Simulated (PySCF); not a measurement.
All runs: PySCF with density fitting, gas phase, non-relativistic, closed shells, each molecule at its own PBE0-D3(BJ)/def2-SVP geometry. All basis functions are spherical. Starting from PBE0/def2-SVP, one thing was changed at a time: the basis to 6-31G*, the basis to def2-TZVPD, the basis to 6-31+G*.

Changes against PBE0/def2-SVP in 5 molecules:

| molecule | changed to | lowest singlet excitation energy (eV) | lowest triplet excitation energy (Tamm–Dancoff) (eV) | mean static polarisability (au) | HOMO energy (eV) |
| --- | --- | --- | --- | --- | --- |
| C=CC=S | 6-31G* | +0.10 | +0.12 | -0.2 | -0.03 |
| C=CC=S | def2-TZVPD | +0.02 | +0.05 | +15.0 | -0.20 |
| C=CC=S | 6-31+G* | +0.06 | +0.09 | +9.1 | -0.19 |
| O=C/C=C/O[SiH3] | 6-31G* | +0.06 | +0.05 | -4.0 | +0.15 |
| O=C/C=C/O[SiH3] | def2-TZVPD | -0.05 | -0.03 | +11.8 | -0.18 |
| O=C/C=C/O[SiH3] | 6-31+G* | +0.02 | -0.01 | +5.3 | -0.18 |
| C[SiH](C)C#N | 6-31G* | -0.01 | -0.01 | -2.5 | +0.15 |
| C[SiH](C)C#N | def2-TZVPD | -0.16 | -0.08 | +10.4 | -0.06 |
| C[SiH](C)C#N | 6-31+G* | -0.07 | -0.02 | +4.5 | -0.05 |
| [H]/N=C\[C@@H]1C[SiH2]1 | 6-31G* | +0.09 | +0.03 | -2.6 | +0.11 |
| [H]/N=C\[C@@H]1C[SiH2]1 | def2-TZVPD | -0.11 | -0.07 | +11.0 | -0.10 |
| [H]/N=C\[C@@H]1C[SiH2]1 | 6-31+G* | -0.02 | -0.01 | +5.9 | -0.10 |
| O=C1COC[SiH2]1 | 6-31G* | +0.04 | +0.05 | -2.4 | +0.15 |
| O=C1COC[SiH2]1 | def2-TZVPD | -0.06 | -0.04 | +10.2 | -0.14 |
| O=C1COC[SiH2]1 | 6-31+G* | +0.02 | +0.05 | +5.3 | -0.15 |

For `O=C1OCC[SiH2]1` the PBE0/def2-SVP run gave lowest singlet excitation energy 4.68 eV, lowest triplet excitation energy (Tamm–Dancoff) 3.98 eV, mean static polarisability 58.1 au, HOMO energy -7.20 eV. The changed runs lost their labels:

```csv
run,lowest singlet excitation energy (eV),lowest triplet excitation energy (Tamm–Dancoff) (eV),mean static polarisability (au),HOMO energy (eV)
A,4.75,4.05,56.1,-7.06
B,4.62,3.93,68.2,-7.37
C,4.71,4.04,63.3,-7.37
```

Task: Which run belongs to which change?

Result: A: 6-31G*; B: def2-TZVPD; C: 6-31+G*.

```
run  change of lowest singlet excitation energy (eV), here / mean of the others  change of lowest triplet excitation energy (Tamm–Dancoff) (eV), here / mean of the others  change of mean static polarisability (au), here / mean of the others  change of HOMO energy (eV), here / mean of the others  next best match
  A                                                               +0.07 / +0.06                                                                              +0.07 / +0.05                                                           -2.0 / -2.3                                          +0.14 / +0.11          6-31+G*
  B                                                               -0.06 / -0.07                                                                              -0.05 / -0.03                                                         +10.1 / +11.7                                          -0.17 / -0.14          6-31+G*
  C                                                                +0.03 / 0.00                                                                              +0.06 / +0.02                                                           +5.2 / +6.0                                          -0.17 / -0.13       def2-TZVPD
```

Each run is given to the change whose mean effect on the other molecules lies nearest, every quantity measured in units of its scatter between molecules.

Task: Would one quantity have been enough? Give each run to the change with the nearest mean effect on that quantity alone.

Result: mean static polarisability: 3 of 3 runs rightly; lowest singlet excitation energy: 2 of 3 runs rightly; lowest triplet excitation energy (Tamm–Dancoff): 2 of 3 runs rightly; HOMO energy: 2 of 3 runs rightly.

Only sets that this rule tells apart clearly are shown.

Wall-clock times with 8 to 12 atoms in the input: TDDFT PBE0/6-31G* (6 runs), 5.6 to 12 s each; TDDFT PBE0/def2-SVP (6 runs), 6.6 to 18 s each; TDDFT PBE0/6-31+G* (6 runs), 4.8 to 22 s each; TDDFT PBE0/def2-TZVPD (6 runs), 20 to 75 s each. They ran on one thread of Arm Neoverse N1 or Arm Neoverse V1 (where recorded). The times give a sense of scale, and aren't a controlled comparison. Some hosts were shared with other jobs, which can slow a run.
